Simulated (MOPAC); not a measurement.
# PM6 (COSMO acetonitrile) run of C3H3FS (SMILES CC(F)=C=S)

What is the adiabatic electron affinity of C3H3FS at PM6 (COSMO acetonitrile)? 

The calculation is run with MOPAC 23.2.5.

6 further runs of the same task are left out: 1 that didn't finish, 5 set aside as unsound or not needed.

### 1 The system as given

The species is C3H3FS (8 atoms), meant as a singlet with charge 0. SMILES: `CC(F)=C=S`. The coordinates come from a GFN2-xTB relaxation. The run starts from this shape.

Bond lengths: C1–C2 1.501 Å, C2–F3 1.363 Å, C2–C4 1.306 Å, C4–S5 1.558 Å, C1–H6 1.088 Å, C1–H7 1.087 Å, C1–H8 1.089 Å. Angles: C1–C2–F3 114.8°, C1–C2–C4 125.0°, F3–C2–C4 120.2°, C2–C4–S5 175.9°, C2–C1–H6 111.0°, C2–C1–H7 107.9°, C2–C1–H8 111.0°, H6–C1–H7 109.2°, H6–C1–H8 108.6°, H7–C1–H8 109.1°.

### 2 A geometry optimisation at PM6 (COSMO acetonitrile)

File job.mop:

```
PM6 CYCLES=200 EPS=35.7 GNORM=1 THREADS=1 AUX(PRECISION=6)
optimise of C3H3FS

C     0.000000  0    0.000000  0    0.000000  0   0   0   0
C     1.500724  1    0.000000  0    0.000000  0   1   0   0
F     1.362536  1  114.828680  1    0.000000  0   2   1   0
C     1.306320  1  120.189540  1 -179.751220  1   2   3   1
S     1.558409  1  153.470200  1  179.497740  1   4   3   2
H     1.088358  1  111.020050  1  -57.523080  1   1   2   4
H     1.087015  1  109.195520  1  118.861090  1   1   6   2
H     1.089069  1  109.072340  1 -118.538090  1   1   7   6
```

Run with:

```console
$ mopac job.mop
```

job.out:

```text
MOPAC v23.2.5
PM6 CALCULATION RESULTS
[...]
 *  GNORM      - EXIT WHEN GRADIENT NORM DROPS BELOW 1.000
[...]
           Empirical Formula: C3 H3 F S  =     8 atoms
      MOLECULAR POINT GROUP   :   Cs
[...]
 CYCLE:     1 TIME:   0.016 TIME LEFT:  2.00D  GRAD.:   153.853 HEAT: -2.608030
[...]
 CYCLE:    10 TIME:   0.008 TIME LEFT:  2.00D  GRAD.:     0.697 HEAT: -6.423057
[...]
     SCF FIELD WAS ACHIEVED
[...]
          FINAL HEAT OF FORMATION =         -6.42308 KCAL/MOL =     -26.87416 KJ/MOL
          VAN DER WAALS AREA      =        120.26 SQUARE ANGSTROMS
          DIELECTRIC ENERGY       =         -0.17635 EV
          COSMO AREA              =        120.26 SQUARE ANGSTROMS
          COSMO VOLUME            =        104.72 CUBIC ANGSTROMS
          GRADIENT NORM           =          0.69685          =       0.24637 PER ATOM
          IONIZATION POTENTIAL    =          8.660683 EV
          HOMO LUMO ENERGIES (EV) =         -8.661 -1.349
          NO. OF FILLED LEVELS    =         14
          MOLECULAR WEIGHT        =         90.1151         POINT GROUP:  Cs
[...]
                             CARTESIAN COORDINATES
   1    C        0.000000000     0.000000000     0.000000000
   2    C        1.476149418     0.000000000     0.000000000
   3    F        2.052894164     1.211661646     0.000000000
   4    C        2.287567829    -1.047943397    -0.000729246
   5    S        3.195428207    -2.255163063    -0.005466213
   6    H       -0.413288328    -0.548820513    -0.865476730
   7    H       -0.438153195     1.011533737    -0.032740452
   8    H       -0.405881569    -0.489682636     0.903643644
           Empirical Formula: C3 H3 F S  =     8 atoms
      MOLECULAR POINT GROUP   :   Cs
[...]
              NET ATOMIC CHARGES AND DIPOLE CONTRIBUTIONS
  ATOM NO.   TYPE          CHARGE      No. of ELECS.   s-Pop       p-Pop       d-Pop
    1          C          -0.511850        4.5119     1.08246     3.42939
    2          C           0.207509        3.7925     1.09475     2.69775
    3          F          -0.154516        7.1545     1.97016     5.18436
    4          C          -0.114036        4.1140     1.14728     2.96676
    5          S          -0.023595        6.0236     1.93957     3.93152     0.15250
    6          H           0.200636        0.7994     0.79936
    7          H           0.196224        0.8038     0.80378
    8          H           0.199628        0.8004     0.80037
 DIPOLE           X         Y         Z       TOTAL
 POINT-CHG.    -2.868    -0.115     0.003     2.870
 HYBRID         0.508    -0.142     0.002     0.527
 SUM           -2.360    -0.257     0.005     2.374
[...]
 * JOB ENDED NORMALLY *
[...]
```

It took 0.14 s on 1 thread of Arm Neoverse N1, shared host.

The path in brief:

```csv
step,energy from the first frame kept (eV)
0,0.0000
1,-0.0590
2,-0.1239
3,-0.1482
4,-0.1540
5,-0.1602
6,-0.1635
7,-0.1648
8,-0.1653
9,-0.1654
```

After the run. Bond lengths: C1–C2 1.476 Å, C2–F3 1.342 Å, C2–C4 1.325 Å, C4–S5 1.511 Å, C1–H6 1.105 Å, C1–H7 1.103 Å, C1–H8 1.105 Å. Angles: C1–C2–F3 115.5°, C1–C2–C4 127.8°, F3–C2–C4 116.8°, C2–C4–S5 179.2°, C2–C1–H6 112.0°, C2–C1–H7 113.4°, C2–C1–H8 111.5°, H6–C1–H7 106.5°, H6–C1–H8 106.4°, H7–C1–H8 106.5°.

### 3 The doublet anion at the same level

File calc.mop:

```
PM6 RHF CYCLES=200 EPS=35.7 DOUBLET GNORM=1 CHARGE=-1 OPEN(1,1) THREADS=1 AUX(PRECISION=6)
C3H3FS, PM6

C     0.000000  0    0.000000  0    0.000000  0   0   0   0
C     1.500724  1    0.000000  0    0.000000  0   1   0   0
F     1.362536  1  114.828680  1    0.000000  0   2   1   0
C     1.306320  1  120.189540  1 -179.751220  1   2   3   1
S     1.558409  1  153.470200  1  179.497740  1   4   3   2
H     1.088358  1  111.020050  1  -57.523080  1   1   2   4
H     1.087015  1  109.195520  1  118.861090  1   1   6   2
H     1.089069  1  109.072340  1 -118.538090  1   1   7   6
```

Run with:

```console
$ mopac calc.mop
```

calc.out:

```text
MOPAC v23.2.5
PM6 CALCULATION RESULTS
[...]
 *  GNORM      - EXIT WHEN GRADIENT NORM DROPS BELOW 1.000
[...]
           Empirical Formula: C3 H3 F S  =     8 atoms
      MOLECULAR POINT GROUP   :   Cs
[...]
 CYCLE:     1 TIME:   0.047 TIME LEFT:  2.00D  GRAD.:   129.398 HEAT: -108.9338
[...]
 CYCLE:     9 TIME:   0.109 TIME LEFT:  2.00D  GRAD.:     0.906 HEAT: -111.1029
[...]
     SCF FIELD WAS ACHIEVED
[...]
          FINAL HEAT OF FORMATION =       -111.10271 KCAL/MOL =    -464.85372 KJ/MOL
          VAN DER WAALS AREA      =        121.81 SQUARE ANGSTROMS
          DIELECTRIC ENERGY       =         -2.95727 EV
          COSMO AREA              =        121.81 SQUARE ANGSTROMS
          COSMO VOLUME            =        106.47 CUBIC ANGSTROMS
          GRADIENT NORM           =          0.90612          =       0.32036 PER ATOM
          IONIZATION POTENTIAL    =          7.732016 EV          STATE:   1 DOUBLET A'
          HOMO (SOMO) LUMO (EV)   =       -8.050 ( -3.859)  1.288
          NO. OF FILLED LEVELS    =         14
          AND NO. OF OPEN LEVELS  =          1
          MOLECULAR WEIGHT        =         90.1151         POINT GROUP:  Cs
[...]
                             CARTESIAN COORDINATES
   1    C        0.000000000     0.000000000     0.000000000
   2    C        1.486922936     0.000000000     0.000000000
   3    F        2.017802128     1.247620301     0.000000000
   4    C        2.315078452    -1.029298589     0.005406072
   5    S        3.195831577    -2.336380117     0.006404055
   6    H       -0.365729651    -0.564873437    -0.871180037
   7    H       -0.425702518     1.007416856    -0.043136656
   8    H       -0.373015915    -0.506526422     0.901850196
           Empirical Formula: C3 H3 F S  =     8 atoms
      MOLECULAR POINT GROUP   :   Cs
[...]
              NET ATOMIC CHARGES AND DIPOLE CONTRIBUTIONS
  ATOM NO.   TYPE          CHARGE      No. of ELECS.   s-Pop       p-Pop       d-Pop
    1          C          -0.514461        4.5145     1.08518     3.42928
    2          C           0.210391        3.7896     1.08530     2.70431
    3          F          -0.257208        7.2572     1.97042     5.28678
    4          C          -0.391527        4.3915     1.11245     3.27908
    5          S          -0.586719        6.5867     1.94824     4.50973     0.12875
    6          H           0.181527        0.8185     0.81847
    7          H           0.177640        0.8224     0.82236
    8          H           0.180356        0.8196     0.81964
 DIPOLE           X         Y         Z       TOTAL
 POINT-CHG.    -5.480     3.515    -0.030     6.510
 HYBRID        -0.143     0.587    -0.003     0.605
 SUM           -5.623     4.103    -0.032     6.961
[...]
 * JOB ENDED NORMALLY *
[...]
```

It took 0.58 s on 1 thread of Arm Neoverse N1, shared host.

Step by step:

```csv
step,energy from the first frame kept (eV)
0,0.0000
1,-0.0180
2,-0.0676
3,-0.0698
4,-0.0879
5,-0.0912
6,-0.0930
7,-0.0939
8,-0.0941
```

After the run. Bond lengths: C1–C2 1.487 Å, C2–F3 1.356 Å, C2–C4 1.321 Å, C4–S5 1.576 Å, C1–H6 1.101 Å, C1–H7 1.095 Å, C1–H8 1.100 Å. Angles: C1–C2–F3 113.1°, C1–C2–C4 128.8°, F3–C2–C4 118.1°, C2–C4–S5 175.1°, C2–C1–H6 109.4°, C2–C1–H7 112.9°, C2–C1–H8 109.8°, H6–C1–H7 108.2°, H6–C1–H8 107.5°, H7–C1–H8 108.9°.

### 4 Outcome

At PM6 (COSMO acetonitrile):

```
                                                              quantity            value
                                         singlet C3H3FS: dipole moment           2.37 D
                                           singlet C3H3FS: HOMO energy         -8.66 eV
                                           singlet C3H3FS: LUMO energy         -1.35 eV
                                         singlet C3H3FS: HOMO–LUMO gap          7.31 eV
                                     singlet C3H3FS: heat of formation    -6.4 kcal/mol
                                      doublet anion: heat of formation  -111.1 kcal/mol
adiabatic electron affinity (to the doublet anion, no zero-point term)         4.539 eV
```

What this shows: The adiabatic electron affinity (to the doublet anion, no zero-point term) is 4.54 eV (438 kJ/mol). The optimisation (singlet C3H3FS) took 9 steps and changed the energy by -0.165 eV. The optimisation (doublet anion) took 8 steps and changed the energy by -0.094 eV.
